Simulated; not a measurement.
in.yaml

```yaml
crystal:
  periodic: [false, false, false]
  atoms:
    - {symbol: C, position_ang: [0.000000, -0.101378, 0.000000]}
    - {symbol: H, position_ang: [0.000000, 0.604017, -0.860292]}
    - {symbol: H, position_ang: [0.000000, 0.604017, 0.860292]}
basis:
  gaussian: {orbitals: cc-pVDZ}
magnetization: {spin_polarized: false}
correlation: {method: ccsdtq, electrons: outside_noble_gas}
```

```sh
$ dft run in.yaml --threads 1 --pin off --events-out ev --progress --plain --max-ram 2393MiB
```

Output:

```
421 factors; integrals over basis functions are off by at most 1.2e-7 eV
mean field evaluation 1: about -1057.6900 eV, gradient 9.0e0 eV
mean field evaluation 2: about -1057.6896 eV, gradient 9.0e0 eV
mean field evaluation 4: about -1058.0042 eV, gradient 4.8e-1 eV
mean field evaluation 8: about -1058.0065 eV, gradient 8.0e-7 eV
mean field -1058.00650147 eV, -38.8810217863 hartree, gradient 4.0e-6 eV, S^2 0.000000; 0 other end points of the search recorded, 0 dependent functions left out; unrestricted orbitals would lower it
mean field evaluation 16: about -1058.1930 eV, gradient 4.8e0 eV
1 core orbitals not correlated: weight in the atoms' cores, before any rotation towards them, 1.000 or more for the frozen orbitals, at most 0.000 for the correlated occupied ones
reference -1058.00650147 eV, -38.8810217863 hartree; 3, 3 occupied and 20, 20 virtual orbitals, 421 factors
second order -3.00208338 eV of doubles, -0.00000000 eV of singles
cycle   1  -3.51638695 eV  change   -5.1e-1 eV  update   5.4e-2
cycle   2  -3.81806440 eV  change   -3.0e-1 eV  update   2.9e-2
cycle   3  -3.83717717 eV  change   -1.9e-2 eV  update   1.5e-2
cycle   4  -3.86024082 eV  change   -2.3e-2 eV  update   8.7e-3
cycle   5  -3.86586238 eV  change   -5.6e-3 eV  update   4.7e-3
cycle   6  -3.86623201 eV  change   -3.7e-4 eV  update   2.2e-3
cycle   7  -3.86850985 eV  change   -2.3e-3 eV  update   8.5e-4
cycle   8  -3.86840914 eV  change    1.0e-4 eV  update   2.1e-4
cycle   9  -3.86835642 eV  change    5.3e-5 eV  update   7.5e-5
cycle  10  -3.86837070 eV  change   -1.4e-5 eV  update   2.4e-5
cycle  11  -3.86837677 eV  change   -6.1e-6 eV  update   1.0e-5
cycle  12  -3.86837538 eV  change    1.4e-6 eV  update   3.8e-6
cycle  13  -3.86837401 eV  change    1.4e-6 eV  update   1.8e-6
cycle  14  -3.86837386 eV  change    1.5e-7 eV  update   6.8e-7
Total energy: -1061.87487532 eV, -39.0231819035 hartree
```

For the same geometry and basis full CI lies 0.2 meV lower.

Ran on 1 thread of Arm Neoverse V1, shared host: 4.6 s wall, 0.13 GiB peak host memory.
